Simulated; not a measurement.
The pair A = H2O (SMILES O) (first 3 atoms), B = CH4O (SMILES CO); geometry from B3LYP-D3(BJ)/def2-TZVP.
(charge 0, multiplicity 1):
```xyz
9

O     -0.1137     0.0485    -0.3098
H      0.6602    -0.1621    -0.8404
H      0.0978    -0.2565     0.5888
C      0.2217     0.7587     3.0488
O      0.3546    -0.5306     2.4459
H     -0.7659     1.1899     2.8655
H      0.9703     1.3973     2.5849
H      0.4095     0.7150     4.1250
H     -0.3114    -1.1200     2.8145
```

Cores are frozen in the correlated methods. MP2 and its Hartree–Fock in aug-cc-pVQZ, aug-cc-pVTZ are density fitted.

Programs: an electronic-structure code (Gaussian basis) for Hartree–Fock, density functionals and correlated methods. Values without a source in brackets are computed.

The counterpoise-corrected interaction energy is E(AB) − E(A in the pair's basis) − E(B in the pair's basis). Total energies (hartree):

| level | AB | A in the pair's basis | B in the pair's basis |
|---|---|---|---|
| HF/aug-cc-pVTZ | -191.1575722 | -76.0598352 | -115.0918522 |
| MP2/aug-cc-pVTZ | -191.8674469 | -76.3292445 | -115.5294401 |
| HF/aug-cc-pVQZ | -191.1703205 | -76.0651215 | -115.0992585 |
| MP2/aug-cc-pVQZ | -191.9239511 | -76.3517959 | -115.5630862 |
| CCSD(T)/aug-cc-pVTZ | -191.9141452 | -76.3425904 | -115.5628286 |

Question: Work out the counterpoise-corrected interaction energy at the basis-set limit: extrapolate the MP2 correlation part as X⁻³, take Hartree–Fock from the larger set, and add the CCSD(T) − MP2 difference of aug-cc-pVTZ.

Answer: 
1. Differences (1 hartree = 627.509 kcal/mol): HF/aug-cc-pVTZ -3.693; MP2/aug-cc-pVTZ -5.498; HF/aug-cc-pVQZ -3.728; MP2/aug-cc-pVQZ -5.691; CCSD(T)/aug-cc-pVTZ -5.476.
2. Correlation parts, MP2 less HF: -1.806 in aug-cc-pVTZ (X = 3), -1.963 in aug-cc-pVQZ (X = 4).
3. Limit (4³·(-1.963) − 3³·(-1.806))/(4³ − 3³) = -2.078; with HF/aug-cc-pVQZ it gives -5.806.
4. CCSD(T) less MP2 in aug-cc-pVTZ: 0.023.
Result: -5.78 kcal/mol, against -5.50 at MP2/aug-cc-pVTZ. It is an estimate of this method's limit, not of the exact value.

The program is a code for electronic structure.
